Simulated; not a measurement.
Input file for the program: R-B3LYP/def2-TZVPPD on CH5N (SMILES CN) with ghost functions, monomers drawn apart or pushed together. Files ending in .json are basis or fitting sets from the Basis Set Exchange.

Input:
```yaml
crystal:
  periodic: [false, false, false]
  atoms:
    - {symbol: C, position_ang: [0.44664769, 0.05224373, 4.19373242]}
    - {symbol: N, position_ang: [-0.93675427, -0.35510491, 3.95111001]}
    - {symbol: H, position_ang: [0.61648134, 1.03119196, 3.74305939]}
    - {symbol: H, position_ang: [1.11927571, -0.64984314, 3.69885822]}
    - {symbol: H, position_ang: [0.73545321, 0.11079518, 5.25171187]}
    - {symbol: H, position_ang: [-1.58472956, 0.29014095, 4.38624236]}
    - {symbol: H, position_ang: [-1.11833567, -1.26978227, 4.34599074]}
basis:
  gaussian:
    orbitals: def2-TZVPPD.json
    ghost_atoms:
      - {symbol: C, position_ang: [0.06534539, 0.01999414, 0.07014808]}
      - {symbol: H, position_ang: [0.93317877, -0.63723233, 0.01232120]}
      - {symbol: H, position_ang: [-0.46566412, -0.15390125, 1.00591265]}
      - {symbol: H, position_ang: [0.39821374, 1.05703365, 0.02351863]}
      - {symbol: H, position_ang: [-0.59431880, -0.18274317, -0.77340044]}
hamiltonian:
  xc: {name: B3LYP}
scf: {lower_state_search: off}
```

The log:

```
WARN dft: RAYON_NUM_THREADS=2 ignored (pool sized by the plan → 2); use --threads N
Functional definition: B3LYP
these checks for a lower state are left out or cut short: stability, starts, cluster_reference, orbital_swaps, neighbouring_geometries, increment
integrals: 0.12 GiB planned
1012 factors; their error is unknown
mean field: 1.33 GiB planned
mean field evaluation 1: about -2601.9674 eV, gradient 6.1e1 eV
mean field evaluation 2: about -2590.8910 eV, gradient 9.0e1 eV
mean field evaluation 4: about -2609.6890 eV, gradient 5.1e0 eV
mean field evaluation 8: about -2609.7286 eV, gradient 3.9e-2 eV
mean field evaluation 16: about -2609.7286 eV, gradient 2.8e-6 eV
mean field -2609.72860834 eV, -95.9057574189 hartree, gradient 2.8e-6 eV, S^2 0.000000; 0 other end points of the search recorded, 0 dependent functions left out
reference -2609.72884164 eV, -95.9057659926 hartree; 9, 9 occupied and 255, 255 virtual orbitals, 1012 factors
Total energy: -2609.72884164 eV, -95.9057659926 hartree
Checks for a lower state left out: stability, starts, cluster_reference, orbital_swaps, neighbouring_geometries, increment
```

Self-consistency was reached.

Cost: very roughly 2.7 core-seconds.
